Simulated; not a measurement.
A first try at a ladder of basis sets of CF (charge -1), using the DFT code, driven from Python.

`cf.py`:
```python
'''How the energy of CF(-) converges with the basis.'''

import dft

LEVEL = 'MP2'
NET_CHARGE = -1

geometry_ang = [
    ('C', (0.0, 0.0, 0.0)),
    ('F', (0.0, 0.0, 1.425)),
]
mol = dft.Crystal.molecule()
for symbol, xyz in geometry_ang:
    mol = mol.atom(symbol, xyz)

job = (
    mol.calculation()
    .correlation(LEVEL)
    .charge(NET_CHARGE)
    .spin('collinear', total=2)
)

energies = {}
for basis in ['cc-pVDZ', 'cc-pVTZ']:
    r = job.basis(gaussian=basis).run(nproc=4, threads=1).report
    size = r['n_frozen'] + r['n_occupied'][0] + r['n_virtual'][0]
    energies[basis] = (r['reference_energy_ev'] / 27.211386246, r['free_energy_ev'] / 27.211386246)
    print(f'{basis:14s} {size:4d} orbitals  reference {energies[basis][0]:14.6f} Ha  total {energies[basis][1]:14.6f} Ha')

# two-point extrapolation: the basis-set error of the correlation energy falls as X^-3
small, large = (energies[b][1] - energies[b][0] for b in ('cc-pVDZ', 'cc-pVTZ'))
limit = (3 ** 3 * large - 2 ** 3 * small) / (3 ** 3 - 2 ** 3)
print(f'correlation energy: {small:.6f} and {large:.6f} Ha, extrapolated {limit:.6f} Ha')
print(f'share caught by the larger set: {100 * large / limit:.1f} %')
```

```console
$ python cf.py
Traceback (most recent call last):
  File "cf.py", line 25, in <module>
    r = job.basis(gaussian=basis).run(nproc=4, threads=1).report
        ~~~~~~~~~~~~~~~~~~~~~~~~~~~~~^^^^^^^^^^^^^^^^^^^^
TypeError: Calculation.run() got an unexpected keyword argument 'nproc'
```

What is wrong, and how is it mended?

The fault: run() has no such keyword. The correction:

```diff
--- before
+++ after
@@ -24,3 +24,3 @@
 for basis in ['cc-pVDZ', 'cc-pVTZ']:
-    r = job.basis(gaussian=basis).run(nproc=4, threads=1).report
+    r = job.basis(gaussian=basis).run(threads=1).report
     size = r['n_frozen'] + r['n_occupied'][0] + r['n_virtual'][0]
```

After the fix:

```console
$ python cf.py
cc-pVDZ          28 orbitals  reference    -137.157360 Ha  total    -137.427793 Ha
cc-pVTZ          60 orbitals  reference    -137.209204 Ha  total    -137.573245 Ha
correlation energy: -0.270434 and -0.364041 Ha, extrapolated -0.403454 Ha
share caught by the larger set: 90.2 %
```

What to keep in mind:
- The drop along the ladder measures the basis error, and is no property of the molecule.
- The geometry is a force-field or estimated start, not a minimum of this method, and the last set is no limit. Much of the fall in a total is atomic energy, which cancels in bond and reaction energies.
- The species is open-shell (spin multiplicity 3).
- Inner cores stay frozen, so this is valence correlation.
- The spin state was assumed, and another may lie lower.
- An extrapolation from small basis sets is rough.
- Anions want diffuse functions, which this basis lacks.
- Hardware and time: 0.8 s on 1 thread of Arm Neoverse V1, on a shared host, peak memory 0.14 GiB.
